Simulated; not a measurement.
For chalcopyrite ZnSnAs2, PBE (PAW) gives:

| Item | Result |
|---|---|
| lattice parameter a | 5.937 Å |
| lattice parameter c | 11.926 Å |
| cohesive energy | 2.74 eV/atom |

Task: What does HSE06 (plane waves, PAW) give for the same quantities?

Result: 
- lattice constant a: 5.885 Å (shrinks by 0.9 %)
- lattice parameter c: 11.789 Å (shrinks by 1.1 %)
- cohesive energy: 2.72 eV/atom (is nearly the same)

Changes are worked out from the printed values.

Unless a cell is named, each level is at its own relaxed cell (PBE 26.27, HSE06 25.52 Å³/atom).

Levels without +SOC leave out spin–orbit coupling, which shifts energies and cells of such heavy elements.

The program's density-functional and Hartree–Fock values are scalar-relativistic unless marked +SOC, with PAW data made under PBE.
